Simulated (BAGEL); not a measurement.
**BNH3Cl (SMILES NBCl): HF/6-31G(d) (density fitting with qzvpp-jkfit, spherical functions)**

What is the vertical electron affinity of BNH3Cl at HF/6-31G* (density fitting with qzvpp-jkfit, spherical functions)? 

Program for the calculation: BAGEL 1.2.2.

5 further runs of the same task are left out: 4 that didn't finish, 1 set aside as unsound or not needed.

### 1 The molecule

The species is BNH3Cl (6 atoms), meant as a singlet with charge 0. As SMILES, `NBCl`. The shape is that of a PBE0-D4/def2-TZVP optimisation.

Bond lengths: N1–B2 1.383 Å, B2–Cl3 1.768 Å, N1–H4 1.005 Å, N1–H5 1.006 Å, B2–H6 1.191 Å. Angles: N1–B2–Cl3 119.7°, N1–B2–H6 121.5°, Cl3–B2–H6 118.8°, B2–N1–H4 122.2°, B2–N1–H5 123.2°, H4–N1–H5 114.7°.

### 2 The energy at HF/6-31G(d) (density fitting with qzvpp-jkfit, spherical functions)

job.json reads:

```json
{ "bagel": [

{
  "title": "molecule",
  "basis": "6-31gs.json",
  "df_basis": "qzvpp-jkfit",
  "angstrom": true,
  "geometry": [
    { "atom": "N", "xyz": [   -0.395600,   -0.007800,   -0.658000 ] },
    { "atom": "B", "xyz": [    0.369600,   -0.158900,    0.483700 ] },
    { "atom": "Cl", "xyz": [    0.529900,    1.189300,    1.616000 ] },
    { "atom": "H", "xyz": [   -0.511800,   -0.749300,   -1.326600 ] },
    { "atom": "H", "xyz": [   -0.878600,    0.844500,   -0.888200 ] },
    { "atom": "H", "xyz": [    0.928800,   -1.181900,    0.727100 ] }
  ]
},
{
  "title": "hf"
},
{
  "title": "print",
  "file": "orbitals.molden",
  "orbitals": true
}

]}
```

The basis set 6-31G* is read from a file made from the Basis Set Exchange's data (not shown).

Command:

```console
BAGEL_NUM_THREADS=1 BAGEL job.json > job.out
```

Log:

```text
* using 1 threads per process

  ===============================================================
  ===============================================================

  *** Geometry ***

  { "atom" : "N", "xyz" : [     -0.747576,     -0.014740,     -1.243440 ] },
  { "atom" : "B", "xyz" : [      0.698443,     -0.300277,      0.914061 ] },
  { "atom" : "Cl", "xyz" : [      1.001366,      2.247451,      3.053797 ] },
  { "atom" : "H", "xyz" : [     -0.967162,     -1.415972,     -2.506911 ] },
  { "atom" : "H", "xyz" : [     -1.660313,      1.595874,     -1.678455 ] },
  { "atom" : "H", "xyz" : [      1.755178,     -2.233467,      1.374020 ] },

  Number of auxiliary basis functions:      334

  Since a DF basis is specified, we compute 2- and 3-index integrals:
    o Being stored without compression. Storage requirement is 0.007 GB

  Number of basis functions:       52
  Number of electrons      :       32

    * METHOD: MOLECULE                             0.09

  *** RHF ***

  === Nuclear Repulsion ===
    85.3981535376

      * DIIS with orbital gradients will be used.

  === RHF iteration (6-31gs.json) ===
      0       -540.31632325          0.02484474           0.01
      1       -540.41481437          0.01298782           0.01
      2       -540.44498672          0.00195518           0.01
      3       -540.44602094          0.00029244           0.01
      4       -540.44605605          0.00007529           0.01
      5       -540.44605939          0.00002213           0.01
      6       -540.44605967          0.00000693           0.01
      7       -540.44605970          0.00000192           0.01
      8       -540.44605970          0.00000048           0.01
      9       -540.44605970          0.00000016           0.01
     10       -540.44605970          0.00000006           0.01
     11       -540.44605970          0.00000003           0.01
     12       -540.44605970          0.00000001           0.01
    * SCF iteration converged.

    * Permanent dipole moment:
           (    0.462706,     0.396797,     1.006208) a.u.

    * METHOD: HF                                   0.26

    * METHOD: PRINT                                0.01

  ===============================================================
```

It took 0.65 s on 1 thread of Arm Neoverse V2, shared host; peak memory 0.083 GiB.

### 3 The doublet anion at the same level

input.json reads:

```json
{ "bagel": [

{
  "title": "molecule",
  "basis": "6-31gs.json",
  "df_basis": "qzvpp-jkfit",
  "angstrom": "true",
  "geometry": [
    { "atom": "N", "xyz": [   -0.395600,   -0.007800,   -0.658000 ] },
    { "atom": "B", "xyz": [    0.369600,   -0.158900,    0.483700 ] },
    { "atom": "Cl", "xyz": [    0.529900,    1.189300,    1.616000 ] },
    { "atom": "H", "xyz": [   -0.511800,   -0.749300,   -1.326600 ] },
    { "atom": "H", "xyz": [   -0.878600,    0.844500,   -0.888200 ] },
    { "atom": "H", "xyz": [    0.928800,   -1.181900,    0.727100 ] }
  ]
},
{
  "title": "uhf",
  "charge": -1,
  "nopen": 1
},
{
  "title": "print",
  "file": "orbitals.molden",
  "orbitals": "true"
}

]}
```

The basis set 6-31G* is read from a file made from the Basis Set Exchange's data (not shown).

Command:

```console
BAGEL_NUM_THREADS=1 BAGEL input.json > input.out
```

Log:

```text
* using 1 threads per process

  ===============================================================
  ===============================================================

  *** Geometry ***

  { "atom" : "N", "xyz" : [     -0.747576,     -0.014740,     -1.243440 ] },
  { "atom" : "B", "xyz" : [      0.698443,     -0.300277,      0.914061 ] },
  { "atom" : "Cl", "xyz" : [      1.001366,      2.247451,      3.053797 ] },
  { "atom" : "H", "xyz" : [     -0.967162,     -1.415972,     -2.506911 ] },
  { "atom" : "H", "xyz" : [     -1.660313,      1.595874,     -1.678455 ] },
  { "atom" : "H", "xyz" : [      1.755178,     -2.233467,      1.374020 ] },

  Number of auxiliary basis functions:      334

  Since a DF basis is specified, we compute 2- and 3-index integrals:
    o Being stored without compression. Storage requirement is 0.007 GB

  Number of basis functions:       52
  Number of electrons      :       32

    * METHOD: MOLECULE                             0.10

  *** Open-shell HF ***

  === Nuclear Repulsion ===
    85.3981535376

      * DIIS with orbital gradients will be used.

  === UHF iteration (6-31gs.json) ===
      0       -540.11632195          0.05936691           0.03
      1       -540.26570407          0.03043733           0.03
      2       -540.29980797          0.01689931           0.03
      3       -540.31373461          0.00111749           0.04
      4       -540.31394645          0.00027541           0.04
      5       -540.31397518          0.00006791           0.03
      6       -540.31398795          0.00002230           0.04
      7       -540.31399169          0.00000875           0.03
      8       -540.31399250          0.00000387           0.03
      9       -540.31399275          0.00000180           0.04
     10       -540.31399279          0.00000049           0.03
     11       -540.31399279          0.00000018           0.04
     12       -540.31399279          0.00000005           0.04
     13       -540.31399279          0.00000002           0.03
     14       -540.31399279          0.00000001           0.03
    * SCF iteration converged.

    * S^2 (UHF) is 0.7622

    * Permanent dipole moment:
           (    0.573363,    -0.601183,     0.539772) a.u.

    * METHOD: UHF                                  0.59

    * METHOD: PRINT                                0.01

  ===============================================================
```

It took 0.95 s on 1 thread of Arm Neoverse V2, shared host; peak memory 0.083 GiB.

### 4 Summary of results

Level: HF/6-31G* (density fitting with qzvpp-jkfit, spherical functions).

| quantity | value |
| --- | --- |
| singlet BNH3Cl: total energy | -540.44606 Eh |
| singlet BNH3Cl: dipole moment | 2.99 D |
| singlet BNH3Cl: HOMO energy | -11.61 eV |
| singlet BNH3Cl: LUMO energy | 4.51 eV |
| singlet BNH3Cl: HOMO–LUMO gap | 16.12 eV |
| doublet anion: total energy | -540.31399 Eh |
| doublet anion: ⟨S²⟩ | 0.762 |
| vertical electron affinity (to the doublet anion) | -3.594 eV |

**Reading.** The anion lies 3.59 eV (347 kJ/mol) above the neutral: the electron isn't bound at this level, and such a value depends on the basis. Without diffuse functions anions come out too high. Hartree–Fock misses the correlation that binds many anions.
